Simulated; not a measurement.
Breaking the C2–F1 bond in CF4 (SMILES FC(F)(F)F) (multiplicity 1 held, fragments rigid). Energies count from the point at 1.326 Å.
Geometry at that point (charge 0, multiplicity 1):
```xyz
5

F     -0.05088    -1.03566    -0.82654
C      0.00000     0.00000     0.00000
F     -0.13659     1.12376    -0.69055
F     -0.97996    -0.09483     0.88828
F      1.16743     0.00674     0.62882
```

Restricted levels (R-, RO-) in cc, def2 and unpolarised 6-31G sets keep to the state of the molecule at rest. Unrestricted levels (U-) break spin symmetry where that is lower. Levels need not reach the same state.

Cores are frozen in the correlated methods.

Programs: an electronic-structure code (Gaussian orbitals).

Energies in kcal/mol.

```
R (Å)  U-HF/cc-pVDZ  R-MP2/cc-pVDZ  U-MP2/cc-pVDZ  R-CCSD(T)/cc-pVDZ  U-CCSD(T)/cc-pVDZ
-----  ------------  -------------  -------------  -----------------  -----------------
1.061          55.9           66.0           66.0               66.5               66.5
1.193           7.0           12.0           12.0               12.2               12.2
1.326           0.0            0.0            0.0                0.0                0.0
1.459          12.0            6.9            6.9                6.8                6.8
1.591          31.9           21.6           21.6               21.5               21.5
1.790          64.8           47.9           59.1               47.3               47.7
1.989          80.7           73.2          102.1               71.4               73.5
2.321          87.6          107.5          123.3              100.4              106.7
2.652          89.1          130.7          128.7              111.9              120.2
3.050          89.6          144.8          131.2              103.7              124.8
3.580          89.5          142.7          131.2               79.0              124.9
4.243          89.7          119.7          131.5               61.1              125.2
```

Doubts at one or more of the structures used: a spin-contaminated determinant (U-HF/cc-pVDZ, U-MP2/cc-pVDZ, U-CCSD(T)/cc-pVDZ); a restricted determinant that unrestricted orbitals would lower (R-MP2/cc-pVDZ, R-CCSD(T)/cc-pVDZ); other coupled-cluster roots lie near (R-CCSD(T)/cc-pVDZ); T1 above 0.05 (R-CCSD(T)/cc-pVDZ, U-CCSD(T)/cc-pVDZ).

The program is a first-principles code.
